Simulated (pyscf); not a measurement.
Thermochemistry of product channels of H₂P–In (SMILES [PH2][In]) [singlet] + SiH₄ (SMILES [SiH4]) on the singlet surface, in eV, from ωB97M-D3(BJ)/def2-TZVP energies (ideal gas, 1 atm, RRHO with modes under 100 cm⁻¹ raised to 100, one conformer, R ln 2 for chiral ones without a mode under 150 cm⁻¹). PySCF, gas phase, ωB97X-D3(BJ)/def2-SVP geometries.

| products | ΔE | ΔH(298 K) | ΔG(298 K) | ΔG(600 K) |
|---|---|---|---|---|
| H₃Si–InH–PH₂ (SMILES [SiH3][InH][PH2]) | … | -0.03 | +0.36 | … |
| H₃Si–PH–In (SMILES [SiH3][PH][In]) [singlet] + H₂ (SMILES [H][H]) | -0.15 | -0.20 | -0.13 | -0.08 |

Problem. Fill in the missing entries.

Solution. 
- H₃Si–InH–PH₂ (SMILES [SiH3][InH][PH2]), ΔE: -0.03
- H₃Si–InH–PH₂ (SMILES [SiH3][InH][PH2]), ΔG(600 K): +0.73

These are energies of the channels, which say nothing of barriers. Elements past Kr carry the def2 core potentials, without spin-orbit coupling.
